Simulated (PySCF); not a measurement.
CH$_{2}$Cl (SMILES [CH2-]Cl), charge -1, singlet, at a GFN2-xTB geometry (in this run its highest filled SCF level lies above zero, so its values depend strongly on the basis, on diffuse functions most of all). Base run: TPSS/6-31G* in PySCF.

Geometry (Å):
```xyz
4

C      0.0038     0.1622    -1.2496
Cl    -0.0016     0.0002     0.6191
H      0.8841    -0.4914    -1.5111
H     -0.8801    -0.4848    -1.5155
```
Charge -1, spin multiplicity 1.
All else is at PySCF's defaults.
Base energy -499.44357 Eh.

Each row names what was changed in the base input (with any setting that the change needs).

```
change                                                            ΔE vs base (kcal/mol)  <S^2>  SCF cycles
----------------------------------------------------------------  ---------------------  -----  ----------
base                                                                              0.000  0.000           9
charge = -1; multiplicity = 5                                                     263.9  6.004          11
charge = 0; multiplicity = 2; reference = restricted open-shell                   13.93  0.750           9
charge = 1; multiplicity = 1                                                          ?  0.000          10
reference = unrestricted                                                          0.000  0.000          10
charge = -2; multiplicity = 2                                                     235.1  0.752          11
charge = 0; multiplicity = 2                                                      13.21  0.753          10
charge = -1; multiplicity = 5; reference = restricted open-shell                      ?  6.000          11
charge = -1; multiplicity = 3                                                      74.3  2.006          10
charge = -2; multiplicity = 2; reference = restricted open-shell                  235.8  0.750          10
charge = 0; multiplicity = 4                                                      151.8  3.755          10
```

**Question.** Some entries are withheld; supply them.

**Answer.** 
- charge = 1; multiplicity = 1, ΔE vs base (kcal/mol): 256.9
- charge = -1; multiplicity = 5; reference = restricted open-shell, ΔE vs base (kcal/mol): 265.2

Open shells are given as the SCF converged; they aren't shown to be the lowest states, and a large step between rows can be another state.

All states are at the same geometry, so the differences are vertical. Another spin state of an ion may lie lower. Anions depend strongly on diffuse functions, and one that lies above the neutral species isn't bound at this level. A row whose <S^2> is well above S(S+1) is a mixture of spin states.
